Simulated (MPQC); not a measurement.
**USVWN5/def2-TZVPPD run of HS (SMILES [SH])**

What is the energy change on altering one bond length of HS at USVWN5/def2-TZVPPD? 

The results are computed with MPQC 2.3.1.

14 further runs of the same task are left out: 6 that didn't finish, 8 set aside as unsound or not needed.

## Step 1: The molecule

The species is HS (2 atoms), meant as a doublet with charge 0. As SMILES, `[SH]`. The coordinates come from a GFN2-xTB relaxation.

Bond lengths: S1–H2 1.330 Å.

## Step 2: A single-point energy at USVWN5/def2-TZVPPD

job.in reads:

```
% HS
molecule<Molecule>: (
    symmetry = c1
    unit = bohr
    { atoms geometry } = {
        S  [ 1.07338334    -0.35086545     0.55197010 ]
        H  [ -1.07338334     0.35086545    -0.55197010 ]
    }
)
basis<GaussianBasisSet>: (
    name = "def2-TZVPPD"
    molecule = $:molecule
    basisdir = "."
    puream = yes
)
mpqc: (
    checkpoint = no
    savestate = no
    restart = no
    do_energy = yes
    do_gradient = no
    optimize = no
    mole<UKS>: (
        molecule = $:molecule
        basis = $:basis
        total_charge = 0
        multiplicity = 2
        memory = 1000000000
        print_evals = yes
        print_npa = yes
        maxiter = 120
        value_accuracy = 1e-08
        functional<StdDenFunctional>: ( name = "SVWN5" )
        integrator<RadialAngularIntegrator>: ( grid = xfine )
        guess_wavefunction<ExtendedHuckelWfn>: (
            molecule = $:molecule
            total_charge = 0
            multiplicity = 2
            basis<GaussianBasisSet>: (
                name = "STO-3G"
                molecule = $:molecule
            )
        )
    )
)
```

The basis set def2-TZVPPD is read from a file made from the Basis Set Exchange's data (not shown).

Started as:

```bash
$ mpqc job.in > job.out
```

The program printed, cut to the lines that bear on the results:

```text
MPQC: Massively Parallel Quantum Chemistry
[...]
  USCF::init: total charge = 0
[...]
  Integrated electron density error = -0.000023704516
  iter     1 energy = -374.3713267523 delta = 7.63005e-02
  Integrated electron density error = -0.000018543826
  iter     2 energy = -396.8103247381 delta = 5.16165e-02
[...]
  Integrated electron density error = -0.000000000367
  iter    14 energy = -397.3643014044 delta = 1.62429e-07
  Integrated electron density error = -0.000000000357
  iter    15 energy = -397.3643014045 delta = 7.72635e-08
  Integrated electron density error = -0.000000000355
  iter    16 energy = -397.3643014045 delta = 3.73407e-08
  Integrated electron density error = -0.000000000354
  iter    17 energy = -397.3643014045 delta = 1.82246e-08
[...]
  <S^2>      = 0.751980
  total scf energy = -397.3643014045
Value of the MolecularEnergy: -397.3643014045
[...]
        symmetry = c1
[...]
        nbasis = 68
[...]
      nalpha = 9
      nbeta = 8
[...]
```

Wall time 8.4 s (1 thread of Intel Xeon Platinum 8488C (Sapphire Rapids), shared host); peak memory 0.4 GiB.

## Step 3: The distorted shape, same level

run.in reads:

```
% emacs should use -*- KeyVal -*- mode
molecule<Molecule>: (
    symmetry = c1
    unit = angstrom
    { atoms geometry } = {
        S  [ 1.476790 -0.482730 0.759416 ]
        H  [ -0.568010 0.185670 -0.292090 ]
    }
)
basis<GaussianBasisSet>: (
    name = "def2-TZVPPD"
    molecule = $:molecule
    basisdir = "."
    puream = yes
)
mpqc: (
    checkpoint = no
    savestate = no
    restart = no
    do_energy = yes
    do_gradient = no
    optimize = no
    mole<UKS>: (
        molecule = $:molecule
        basis = $:basis
        total_charge = 0
        multiplicity = 2
        memory = 1000000000
        print_evals = yes
        print_npa = yes
        maxiter = 120
        value_accuracy = 1e-08
        functional<StdDenFunctional>: ( name = "SVWN5" )
        integrator<RadialAngularIntegrator>: ( grid = xfine )
        guess_wavefunction<ExtendedHuckelWfn>: (
            molecule = $:molecule
            total_charge = 0
            multiplicity = 2
            basis<GaussianBasisSet>: (
                name = "STO-3G"
                molecule = $:molecule
            )
        )
    )
)
```

The basis set def2-TZVPPD is read from a file made from the Basis Set Exchange's data (not shown).

Started as:

```bash
$ mpqc run.in > run.out
```

The program printed, cut to the lines that bear on the results:

```text
MPQC: Massively Parallel Quantum Chemistry
[...]
  USCF::init: total charge = 0
[...]
  Integrated electron density error = -0.000278308881
  iter     1 energy = -351.1435815619 delta = 7.10275e-02
  Integrated electron density error = 0.000027564194
  iter     2 energy = -393.7520437984 delta = 8.18317e-02
[...]
  Integrated electron density error = 0.000000042087
  iter    89 energy = -397.2461232969 delta = 1.63317e-08
  Integrated electron density error = 0.000000042087
  iter    90 energy = -397.2461232969 delta = 1.29927e-08
  Integrated electron density error = 0.000000042087
  iter    91 energy = -397.2461232969 delta = 1.52391e-08
  Integrated electron density error = 0.000000042087
  iter    92 energy = -397.2461232969 delta = 1.19917e-08
[...]
  <S^2>      = 0.937373
  total scf energy = -397.2461232969
Value of the MolecularEnergy: -397.2461232969
[...]
        symmetry = c1
[...]
        nbasis = 68
[...]
      nalpha = 9
      nbeta = 8
[...]
```

It took 41 s on 1 thread of Intel Xeon Platinum 8488C (Sapphire Rapids), shared host; peak memory 0.52 GiB.

## Step 4: Summary of results

Level: USVWN5/def2-TZVPPD.

| quantity | value |
| --- | --- |
| first shape: total energy | -397.36430 Eh |
| first shape: ⟨S²⟩ | 0.752 |
| distorted shape: total energy | -397.24612 Eh |
| distorted shape: ⟨S²⟩ | 0.937 |
| energy change with the S1–H2 bond stretched from 1.330 to 2.395 Å | 3.216 eV |

With the S1–H2 bond stretched from 1.330 to 2.395 Å the energy rises by 3.22 eV (74 kcal/mol). The first shape isn't relaxed at this level, so the change isn't measured from a minimum. ⟨S²⟩ (distorted shape) is 0.94 where a pure doublet has 0.75: the reference is spin-contaminated.
